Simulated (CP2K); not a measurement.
# A workflow on BCl (SMILES [B]Cl)

We compute the excited states (revPBE/DZVP-MOLOPT-SR-GTH), then the vertical excitations (revPBE/DZVP-MOLOPT-SR-GTH), then the excited states (revPBE/DZVP-MOLOPT-SR-GTH) of BCl. The setting varied is the vacuum round the molecule. 

Program for the calculation: CP2K 2026.2.

2 further runs of the same task are left out: 1 that didn't finish, 1 set aside as unsound or not needed.

### Step 1. Starting point

BCl: 2 atoms, total charge 0, spin state singlet. SMILES: `[B]Cl`. Geometry: relaxed at PBE0-D4/def2-TZVP.

Bond lengths: B1–Cl2 1.718 Å.

### Step 2. The excited states at revPBE/DZVP-MOLOPT-SR-GTH (core potential, dipole form LENGTH) (run 3)

Input file run.inp:

```
&GLOBAL
    PROJECT_NAME run
    RUN_TYPE ENERGY
    PRINT_LEVEL MEDIUM
&END GLOBAL

&FORCE_EVAL
    METHOD Quickstep
    &DFT
        BASIS_SET_FILE_NAME BASIS_MOLOPT
        POTENTIAL_FILE_NAME GTH_POTENTIALS
        CHARGE 0
        MULTIPLICITY 1
        # Quickstep
        &QS
            METHOD GPW
            EPS_DEFAULT 1.0E-10
        &END QS
        &MGRID
            CUTOFF 400
            REL_CUTOFF 50
            NGRIDS 4
        &END MGRID
        # no periodic images
        &POISSON
            PERIODIC NONE
            POISSON_SOLVER ANALYTIC
        &END POISSON
        # SCF settings
        &SCF
            SCF_GUESS ATOMIC
            EPS_SCF 1.0E-06
            MAX_SCF 100
            &DIAGONALIZATION
                ALGORITHM STANDARD
            &END DIAGONALIZATION
            &MIXING
                METHOD DIRECT_P_MIXING
                ALPHA 0.4
            &END MIXING
        &END SCF
        &XC
            &XC_FUNCTIONAL
                &PBE
                    PARAMETRIZATION REVPBE
                &END PBE
            &END XC_FUNCTIONAL
        &END XC
        &PRINT
            &MOMENTS
                PERIODIC F
                REFERENCE COM
                MAX_MOMENT 1
            &END MOMENTS
            &MO ON
                ENERGIES T
                OCCUPATION_NUMBERS T
                NDIGITS 6
                &EACH
                    QS_SCF 0
                &END EACH
                ADD_LAST NUMERIC
            &END MO
            &HIRSHFELD OFF
            &END HIRSHFELD
        &END PRINT
    &END DFT
    # atoms, cell and kinds
    &SUBSYS
        &CELL
            ABC [angstrom] 8 8 9.7
            PERIODIC NONE
        &END CELL
        &COORD
            B      4.000000     4.000000     3.991075
            Cl     4.000000     4.000000     5.708925
        &END COORD
        &KIND B
            BASIS_SET DZVP-MOLOPT-SR-GTH-q3
            POTENTIAL GTH-PBE-q3
        &END KIND
        &KIND Cl
            BASIS_SET DZVP-MOLOPT-SR-GTH-q7
            POTENTIAL GTH-PBE-q7
        &END KIND
    &END SUBSYS
    &PROPERTIES
        # excited states
        &TDDFPT
            NSTATES 4
            MAX_ITER 50
            CONVERGENCE [eV] 1.0E-04
            &DIPOLE_MOMENTS
                DIPOLE_FORM LENGTH
            &END DIPOLE_MOMENTS
        &END TDDFPT
    &END PROPERTIES
&END FORCE_EVAL
```

Command:

```console
$ OMP_NUM_THREADS=2 cp2k.psmp -i run.inp -o run.out
```

What it wrote (excerpt; [...] marks lines left out):

```text
CP2K| version string:                                       CP2K version 2026.2
[...]
 GLOBAL| Method name                                                        CP2K
[...]
 GLOBAL| Run type                                                         ENERGY
[...]
 DFT| Spin restricted Kohn-Sham (RKS) calculation                            RKS
 DFT| Multiplicity                                                             1
[...]
 DFT| Charge                                                                   0
[...]
 FUNCTIONAL| PBE:
 QS| Method:                                                                 GPW
[...]
 QS| Density cutoff [a.u.]:                                                200.0
[...]
 QS| Relative density cutoff [a.u.]:                                        25.0
[...]
                             - Atoms:                                          2
[...]
                             - Spherical basis functions:                     26
[...]
 Number of electrons:                                                         10
[...]
     1 P_Mix/Diag. 0.40E+00    0.4     0.65754992       -17.7438286981 -1.77E+01
[...]
    12 DIIS/Diag.  0.31E-06    0.4     0.00000032       -17.7782307035 -6.96E-13
  *** SCF run converged in    12 steps ***
[...]
  Overlap energy of the core charge distribution:               0.00000019833966
  Self energy of the core charge distribution:                -39.77320678106095
  Core Hamiltonian energy:                                      9.36463823242930
  Hartree energy:                                              16.45694084311252
  Exchange-correlation energy:                                 -3.82660319631611
  Total energy:                                               -17.77823070349558
[...]
                     Mulliken Population Analysis
 #  Atom  Element  Kind  Atomic population                           Net charge
       1     B        1          3.052618                             -0.052618
       2     Cl       2          6.947382                              0.052618
 # Total charge                             10.000000                 -0.000000
[...]
  Dipole moment [Debye]
    X=  0.2937402E-11 Y=  0.2933111E-11 Z=  0.1894492E+01  Total=      1.8944923
[...]
 TDDFPT|                               1        26         5        21        26
[...]
 TDDFPT|      1       4.80884   6.4900E-01 -6.4984E-01 -1.0817E-12   9.93756E-02
 TDDFPT|      2       4.80884  -6.4984E-01 -6.4900E-01  6.4429E-13   9.93756E-02
 TDDFPT|      3       6.70062  -9.6758E-13  9.6887E-13  9.3839E-07   1.44556E-13
 TDDFPT|      4       6.79316   1.9143E-13 -1.9093E-13 -8.5367E-07   1.21285E-13
[...]
 ENERGY| Total FORCE_EVAL ( QS ) energy [hartree]            -17.778230703495581
[...]
```

It took 9.6 s on 2 threads of Arm Neoverse V1, shared host; peak memory 0.7 GiB.

The roots found:

```csv
excited state,energy (eV),strength
1,4.809,0.0994
2,4.809,0.0994
3,6.701,0.0000
4,6.793,0.0000
```

### Step 3. The excited states at revPBE/DZVP-MOLOPT-SR-GTH (core potential, dipole form LENGTH) (run 4)

Input file mol.inp:

```
&FORCE_EVAL
 METHOD Quickstep
 &DFT
  BASIS_SET_FILE_NAME BASIS_MOLOPT
  POTENTIAL_FILE_NAME GTH_POTENTIALS
  ! Quickstep
  &QS
   METHOD GPW
   EPS_DEFAULT 1.0E-10
  &END QS
  &MGRID
   CUTOFF 400
   REL_CUTOFF 50
   NGRIDS 4
  &END MGRID
  ! cluster boundary conditions
  &POISSON
   PERIODIC NONE
   POISSON_SOLVER ANALYTIC
  &END POISSON
  ! SCF settings
  &SCF
   SCF_GUESS ATOMIC
   EPS_SCF 1.0E-06
   MAX_SCF 100
   &DIAGONALIZATION
    ALGORITHM STANDARD
   &END DIAGONALIZATION
   &MIXING
    METHOD DIRECT_P_MIXING
    ALPHA 0.4
   &END MIXING
  &END SCF
  &XC
   &XC_FUNCTIONAL
    &PBE
     PARAMETRIZATION REVPBE
    &END PBE
   &END XC_FUNCTIONAL
  &END XC
  ! extra output
  &PRINT
   &MOMENTS
    PERIODIC F
    REFERENCE COM
    MAX_MOMENT 1
   &END MOMENTS
   &MO ON
    ENERGIES T
    OCCUPATION_NUMBERS T
    NDIGITS 6
    &EACH
     QS_SCF 0
    &END EACH
    ADD_LAST NUMERIC
   &END MO
   &HIRSHFELD OFF
   &END HIRSHFELD
  &END PRINT
 &END DFT
 &SUBSYS
  ! box in angstrom
  &CELL
   ABC 10 10 11.7
   PERIODIC NONE
  &END CELL
  &COORD
   B      5.000000     5.000000     4.991075
   Cl     5.000000     5.000000     6.708925
  &END COORD
  &KIND B
   BASIS_SET DZVP-MOLOPT-SR-GTH-q3
   POTENTIAL GTH-PBE-q3
  &END KIND
  &KIND Cl
   BASIS_SET DZVP-MOLOPT-SR-GTH-q7
   POTENTIAL GTH-PBE-q7
  &END KIND
 &END SUBSYS
 &PROPERTIES
  &TDDFPT
   NSTATES 4
   MAX_ITER 50
   CONVERGENCE [eV] 1.0E-04
   &DIPOLE_MOMENTS
    DIPOLE_FORM LENGTH
   &END DIPOLE_MOMENTS
  &END TDDFPT
 &END PROPERTIES
&END FORCE_EVAL

&GLOBAL
 PROJECT_NAME mol
 RUN_TYPE ENERGY
 PRINT_LEVEL MEDIUM
&END GLOBAL
```

Command:

```console
$ OMP_NUM_THREADS=2 cp2k.psmp -i mol.inp -o mol.out
```

What it wrote:

```text
CP2K| version string:                                       CP2K version 2026.2
 CP2K| Input file name                                                   mol.inp

 GLOBAL| Basis set file name                                        BASIS_MOLOPT
 GLOBAL| Potential file name                                      GTH_POTENTIALS
 GLOBAL| Coordinate file name                                      __STD_INPUT__
 GLOBAL| Method name                                                        CP2K
 GLOBAL| Project name                                                        mol
 GLOBAL| Run type                                                         ENERGY
 GLOBAL| FFT library                                                       FFTW3
 GLOBAL| Diagonalization library                                       ScaLAPACK
 GLOBAL| Global print level                                               MEDIUM
 GLOBAL| Total number of message passing processes                             1
 GLOBAL| Number of threads for this process                                    2
 GLOBAL| CPU model name                                                  UNKNOWN

 CELL| Volume [angstrom^3]:                                          1170.000000
 CELL| Vector a [angstrom]:      10.000     0.000     0.000   |a| =    10.000000
 CELL| Vector b [angstrom]:       0.000    10.000     0.000   |b| =    10.000000
 CELL| Vector c [angstrom]:       0.000     0.000    11.700   |c| =    11.700000
 CELL| Angle (b,c), alpha [degree]:                                    90.000000
 CELL| Angle (a,c), beta  [degree]:                                    90.000000
 CELL| Angle (a,b), gamma [degree]:                                    90.000000
 CELL| Numerically orthorhombic:                                             YES
 CELL| Periodicity                                                          NONE

 GENERATE|  Preliminary Number of Bonds generated:                             0
 GENERATE|  Achieved consistency in connectivity generation.

 DFT| Spin restricted Kohn-Sham (RKS) calculation                            RKS
 DFT| Multiplicity                                                             1
 DFT| Number of spin states                                                    1
 DFT| Charge                                                                   0
 DFT| Self-interaction correction (SIC)                                       NO
 DFT| Cutoffs: density                                              1.000000E-10
 DFT|          gradient                                             1.000000E-10
 DFT|          tau                                                  1.000000E-10
 DFT|          cutoff_smoothing_range                               0.000000E+00
 DFT| XC density smoothing                                                  NONE
 DFT| XC derivatives                                                          PW

 FUNCTIONAL| PBE:

 QS| Method:                                                                 GPW
 QS| Density plane wave grid type                        NON-SPHERICAL FULLSPACE
 QS| Number of grid levels:                                                    4
 QS| Density cutoff [a.u.]:                                                200.0
 QS| Multi grid cutoff [a.u.]: 1) grid level                               200.0
 QS|                           2) grid level                                66.7
 QS|                           3) grid level                                22.2
 QS|                           4) grid level                                 7.4
 QS| Grid level progression factor:                                          3.0
 QS| Relative density cutoff [a.u.]:                                        25.0
 QS| Interaction thresholds: eps_pgf_orb:                                1.0E-05
 QS|                         eps_filter_matrix:                          0.0E+00
 QS|                         eps_core_charge:                            1.0E-12
 QS|                         eps_rho_gspace:                             1.0E-10
 QS|                         eps_rho_rspace:                             1.0E-10
 QS|                         eps_gvg_rspace:                             1.0E-05
 QS|                         eps_ppl:                                    1.0E-02
 QS|                         eps_ppnl:                                   1.0E-07

 ATOMIC KIND INFORMATION

  1. Atomic kind: B                                     Number of atoms:       1

     Orbital Basis Set                                     DZVP-MOLOPT-SR-GTH-q3

       Number of orbital shell sets:                                           1
       Number of orbital shells:                                               5
       Number of primitive Cartesian functions:                                4
       Number of Cartesian basis functions:                                   14
       Number of spherical basis functions:                                   13
       Norm type:                                                              2

       Atomic covalent radius [Angstrom]:                                  0.820

       Atomic van der Waals radius [Angstrom]:                             1.920

     GTH Potential information for                                    GTH-PBE-q3
       Gaussian exponent of the core charge distribution:               2.848129
       Electronic configuration (s p d ...):                               2   1

  2. Atomic kind: Cl                                    Number of atoms:       1

     Orbital Basis Set                                     DZVP-MOLOPT-SR-GTH-q7

[... 89 lines left out ...]
  Step     Update method      Time    Convergence         Total energy    Change
[... 14 lines left out ...]
  *** SCF run converged in    12 steps ***
[... 8 lines left out ...]
  Core Hamiltonian energy:                                      9.47627585015573
  Hartree energy:                                              16.40236922931445
  Exchange-correlation energy:                                 -3.85049238389475
[... 1 line left out ...]
  Total energy:                                               -17.74505388714585
[... 26 lines left out ...]
  Dipoles are based on the traditional operator.
  Dipole moment [Debye]
[... 16 lines left out ...]
 TDDFPT| Davidson iteration convergence                                0.367E-05
[... 22 lines left out ...]
          Step            Time         Convergence           Conv. states
 -------------------------------------------------------------------------------

    State    Exc. energy (eV)      Convergence (eV)
        1       5.1027345             1.7451E+00
        2       5.1027345             1.7451E+00
        3       6.8950891             5.4351E-02
        4       8.9732346             2.1325E+00

             1             3.2          7.8368E-02                      0

    State    Exc. energy (eV)      Convergence (eV)
        1       4.7681106            -3.3462E-01
        2       4.7681106            -3.3462E-01
        3       6.8436395            -5.1450E-02
        4       6.9413421            -2.0319E+00

             2             3.3          7.4671E-02                      0

    State    Exc. energy (eV)      Convergence (eV)
        1       4.7537620            -1.4349E-02
        2       4.7537620            -1.4349E-02
        3       6.8407394            -2.9001E-03
        4       6.9389731            -2.3690E-03

             3             3.3          5.2730E-04                      0

    State    Exc. energy (eV)      Convergence (eV)
        1       4.7536884            -7.3602E-05
        2       4.7536884            -7.3602E-05
        3       6.8407380            -1.3998E-06
        4       6.9389720            -1.0638E-06

             4             3.2          2.7048E-06                      4

 -------------------------------------------------------------------------------
 -  TDDFPT run converged in 4 iteration(s)
 -------------------------------------------------------------------------------

 R-TDDFPT states of multiplicity 1
 Transition dipoles calculated using length formulation

         State    Excitation        Transition dipole (a.u.)        Oscillator
         number   energy (eV)       x           y           z     strength (a.u.)
         ------------------------------------------------------------------------
 TDDFPT|      1       4.75369  -6.4024E-01  6.3881E-01  5.1611E-13   9.52651E-02
 TDDFPT|      2       4.75369   6.3881E-01  6.4024E-01 -8.0643E-13   9.52651E-02
 TDDFPT|      3       6.84074  -6.7023E-13  6.7012E-13  3.3595E-07   1.89149E-14
 TDDFPT|      4       6.93897   4.1661E-13 -4.1796E-13 -6.9945E-07   8.31711E-14

 TDDFPT : CheckSum E =   0.43504145E+00

 TDDFPT : CheckSum F =   0.13472523E+00

 -------------------------------------------------------------------------------
 -                            Excitation analysis                              -
 -------------------------------------------------------------------------------
        State             Occupied              Virtual             Excitation
        number             orbital              orbital             amplitude
 -------------------------------------------------------------------------------
             1   4.75369 eV
                                 5                    6               0.984224
                                 2                    6              -0.146543
                                 5                   15               0.058115
             2   4.75369 eV
                                 5                    7              -0.984224
                                 2                    7               0.146543
                                 5                   16              -0.058115
             3   6.84074 eV
                                 4                    6               0.707107
                                 3                    7               0.707107
             4   6.93897 eV
                                 4                    6              -0.706935
                                 3                    7               0.706935
 -------------------------------------------------------------------------------

 -------------------------------------------------------------------------------
 -                            Natural Orbital analysis                         -
 -------------------------------------------------------------------------------
   STATE NR.      1             4.75369 eV
     Particle-Hole state: 1   Spin:1     Eigenvalue: 0.99677   Sum Eigv: 0.99677
   STATE NR.      2             4.75369 eV
     Particle-Hole state: 1   Spin:1     Eigenvalue: 0.99677   Sum Eigv: 0.99677
   STATE NR.      3             6.84074 eV
     Particle-Hole state: 1   Spin:1     Eigenvalue: 0.50004   Sum Eigv: 0.50004
     Particle-Hole state: 2   Spin:1     Eigenvalue: 0.49996   Sum Eigv: 1.00000
   STATE NR.      4             6.93897 eV
     Particle-Hole state: 1   Spin:1     Eigenvalue: 0.49982   Sum Eigv: 0.49982
     Particle-Hole state: 2   Spin:1     Eigenvalue: 0.49982   Sum Eigv: 0.99964
 -------------------------------------------------------------------------------

 ENERGY| Total FORCE_EVAL ( QS ) energy [hartree]            -17.745053887145851

 MEMORY| Estimated peak process memory [MiB]                                1125

 -------------------------------------------------------------------------------
 ----                             MULTIGRID INFO                            ----
 -------------------------------------------------------------------------------
 count for grid        1:           2539          cutoff [a.u.]          200.00
 count for grid        2:           2478          cutoff [a.u.]           66.67
 count for grid        3:           1249          cutoff [a.u.]           22.22
 count for grid        4:            342          cutoff [a.u.]            7.41
 total gridlevel count  :           6608

 -------------------------------------------------------------------------------
 -                                                                             -
 -                                T I M I N G                                  -
 -                                                                             -
 -------------------------------------------------------------------------------
 SUBROUTINE                       CALLS  ASD         SELF TIME        TOTAL TIME
                                MAXIMUM       AVERAGE  MAXIMUM  AVERAGE  MAXIMUM
 CP2K                                 1  1.0    0.115    0.115   26.250   26.250
 qs_energies                          1  2.0    0.000    0.000   25.738   25.738
 fft_wrap_pw1pw2                    491 11.0    0.009    0.009   20.611   20.611
 fft_wrap_pw1pw2_200                317 12.2    2.893    2.893   20.228   20.228
 qs_energies_properties               1  3.0    0.000    0.000   13.617   13.617
 tddfpt                               1  4.0    0.000    0.000   13.617   13.617
 tddfpt_energies                      1  5.0    0.000    0.000   13.609   13.609
 tddfpt_davidson_solver               1  6.0    0.000    0.000   12.964   12.964
 tddfpt_compute_Aop_evects            4  7.0    0.000    0.000   12.949   12.949
 fhxc_kernel                          4  8.0    0.001    0.001   12.941   12.941
 scf_env_do_scf                       1  3.0    0.000    0.000   11.839   11.839
 scf_env_do_scf_inner_loop           12  4.0    0.001    0.001   11.839   11.839
 xc_pw_derive                       171 11.0    0.001    0.001   11.554   11.554
 fft3d_s                            492 13.0   11.484   11.484   11.488   11.488
 qs_ks_update_qs_env                 12  5.0    0.000    0.000   10.029   10.029
 -------------------------------------------------------------------------------

 -------------------------------------------------------------------------------
```

It took 27 s on 2 threads of Arm Neoverse V1, shared host; peak memory 1.2 GiB.

The roots found:

```
excited state  energy (eV)  strength
            1        4.754    0.0953
            2        4.754    0.0953
            3        6.841    0.0000
            4        6.939    0.0000
```

(Continued in part 2 of 2.)
